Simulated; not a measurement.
Gas-phase electronic energies from the program, PBE0-D4/def2-TZVP geometries. CCSD(T)/CBS adds triple-zeta CCSD(T) − MP2 to the extrapolated MP2 energy (def2 sets, frozen cores). This one scheme is used for every species. DFT in def2-TZVPP. B3LYP here is the variant with VWN-RPA as its local correlation; programs differ in this.

`[CH3][AlH][Cl]` + `CCF` → `CC(C)F` + `[AlH2][Cl]`  (formal exchange of groups at a C–Al bond)

| level | ΔE (kcal/mol) | difference from CCSD(T)/CBS |
| --- | --- | --- |
| PBE-D4 | 8.1 | 1.0 |
| revPBE-D4 | 7.4 | 0.3 |
| r2SCAN-D4 | 8.0 | 0.9 |
| B3LYP-D4 | 7.8 | 0.7 |
| r2SCANh-D4 | 7.9 | 0.8 |
| r2SCAN0-D4 | 7.8 | 0.7 |
| CAM-B3LYP-D4 | 7.1 | 0.0 |
| BHLYP | 7.3 | 0.2 |
| CAM-B3LYP | 7.3 | 0.2 |
| LC-ωPBE | 7.7 | 0.6 |
| RPA@PBE/def2-TZVPP | 5.9 | -1.2 |
| HF/def2-SVP | 5.1 | -2.0 |
| CCSD/def2-TZVPP | 6.9 | -0.2 |
| HF/def2-QZVPP | 6.1 | -1.0 |
| HF/CBS(def2) | 6.1 | -1.0 |
| CCSD/CBS(def2) | 7.1 | 0.0 |
| CCSD(T)/CBS | 7.1 | 0 |

Largest T1 diagnostic among the species: 0.010.

In def2-TZVPP, CCSD(T) changes the Hartree–Fock value by +0.9 kcal/mol (the triples alone add +0.1 kcal/mol) and MP2 changes it by +1.4 kcal/mol. From BLYP to BHLYP (50 % exact exchange), in def2-TZVPP and without D4, ΔE moves by −1.4 kcal/mol.

CCSD(T)/CBS has its own doubt, a few kJ/mol and more with outer-core shells, so smaller differences from it don't rank the levels.

Wall times of runs on species here (4 to 11 atoms): LC-wPBE/def2-TZVPP single point, 0.55 s on 4 threads; PBE0-D4/def2-TZVP vibrational analysis (4 runs), 2.9 s to 2 min each on 2 to 4 threads. The processor was Arm Neoverse V1 (where recorded). Some hosts were shared, so the times are rough. The program was a development build.
